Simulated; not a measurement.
**Abstraction of H: HNC + MgSH → CN + MgH(SH)**

Gas-phase species: HNC (hydrogen isocyanide) `[C-]#[NH+]`, singlet; MgSH `[Mg][SH]`, doublet; CN, doublet; MgH(SH), singlet. A radical takes H: the energy is the difference in strength between the N–H bond broken and the Mg–H bond made.

Shapes, held fixed at every level: PBE0-D4/def2-TZVP. Programs: an electronic-structure code. The zero-point and thermal change to 298 K, harmonic and unscaled (PBE0-D4/def2-TZVP), is -13.6 kJ/mol.

Problem. Estimate ΔH(298 K) of this reaction.

Solution. B2PLYP/def2-TZVPP gives ΔH(298 K) = +186.8 kJ/mol; the levels span +186.8 to +211.0. The median of the levels is +199.3. No measured value is set beside it here. Spin contamination: CN (⟨S²⟩ up to 1.11). Open shells run unrestricted. Outer-core shells of Mg are correlated, in sets that cover them unevenly. B2PLYP/def2-TZVPP lies outside the range of the other correlated levels here, so it shouldn't be taken on trust. Core time is wall time times threads, on shared x86 and Arm servers, and rough.

| level | kind | ΔH(298 K) (kJ/mol) | core time (sum over the molecules) |
| --- | --- | --- | --- |
| SPW92/def2-TZVPP | LDA | +211.0 | 3.4 s |
| B3LYP-D4/def2-TZVPP | global hybrid | +194.7 | 6.7 s |
| PBE0-D4/def2-TZVPP | global hybrid | +204.4 | 5.6 s |
| r2SCAN0-D4/def2-TZVPP | global hybrid | +199.3 | 11 s |
| wB97M-V/def2-TZVPP | range-separated hybrid | +204.3 | 25 s |
| wB97X-V/def2-TZVPP | range-separated hybrid | +198.4 | 19 s |
| B2PLYP/def2-TZVPP | double hybrid | +186.8 | 7.7 s |

Run times: 32 timed runs behind this (inputs of 2 to 4 atoms) took 0.2 to 12 s of wall time each (median 1.1 s), on 2 threads of AMD EPYC 7R13 (where recorded). For example: PBE0-D4/def2-TZVPP single point (4 runs), 0.3 to 1.1 s each; PBE0-D4/def2-TZVP vibrational analysis (4 runs), 2.4 to 12 s each. Each time covers all that its run computed. Some hosts were shared with other jobs. The program was a development build.
